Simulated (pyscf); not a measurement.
H₃C–CH₂–ZnH + hydrogen fluoride (HF) → H₃C–CH₂–Zn–F + hydrogen (H₂), a four-centre exchange (singlet surface; H–Zn, F–H broken, F–Zn, H–H formed). Optimised with ωB97X-D3(BJ)/def2-SVP in PySCF. Energies in kJ/mol from the separated reactants.

Small-basis levels: PySCF, no dispersion term, spherical d functions. AM1 to PM7: differences of heats of formation from MOPAC, which are fitted to 298 K values and so differ in kind from electronic energies by zero-point and thermal terms. Cost: rough CPU time at the saddle relative to B3LYP/6-31G*+LANL2DZ, from one job on a shared machine.

| level | barrier | reaction energy | cost |
|---|---|---|---|
| HF/3-21G | ___ | -179.7 | 0.06 |
| HF/6-31G*+LANL2DZ | 49.8 | -104.9 | 0.08 |
| MP2/6-31G*+LANL2DZ | -1.8 | -146.7 | 0.10 |
| SVWN5/6-31G*+LANL2DZ | ___ | -134.1 | 0.8 |
| PBE/6-31G*+LANL2DZ | -57.7 | -142.8 | 1 |
| B3LYP/3-21G | -111.1 | -232.8 | 0.7 |
| B3LYP/6-311+G**+LANL2DZ | 1.3 | -89.2 | 2 |
| B3LYP/def2-SVP | 0.2 | -80.1 | 1 |
| PM6 | -24.5 | -264.0 | – |
| ωB97M-D3(BJ)/def2-TZVP | ___ | -71.9 | – |

Task: Some entries are withheld; supply them.

Result: 
- HF/3-21G, barrier: -31.5
- SVWN5/6-31G*+LANL2DZ, barrier: -86.0
- ωB97M-D3(BJ)/def2-TZVP, barrier: 30.4

Against the last row the barrier runs from -141.5 (B3LYP/3-21G) to +19.4 kJ/mol (HF/6-31G*+LANL2DZ). At HF/3-21G, MP2/6-31G*+LANL2DZ, SVWN5/6-31G*+LANL2DZ, PBE/6-31G*+LANL2DZ, B3LYP/3-21G, PM6 this geometry lies under one side, so the entry may be no barrier of that level: it is a single point on another level's saddle. ωB97M-D3(BJ)/def2-TZVP has limits of its own. On the reactant side the descent ends in a complex, 21.2 kJ/mol under the separated species and 47.0 kJ/mol under the saddle at ωB97X-D3(BJ)/def2-TZVP. At the saddle there is also a short H–Zn contact that neither side keeps. One saddle was located; it need not be the lowest between these sides. In the def2 sets elements up to Kr have no core potential.
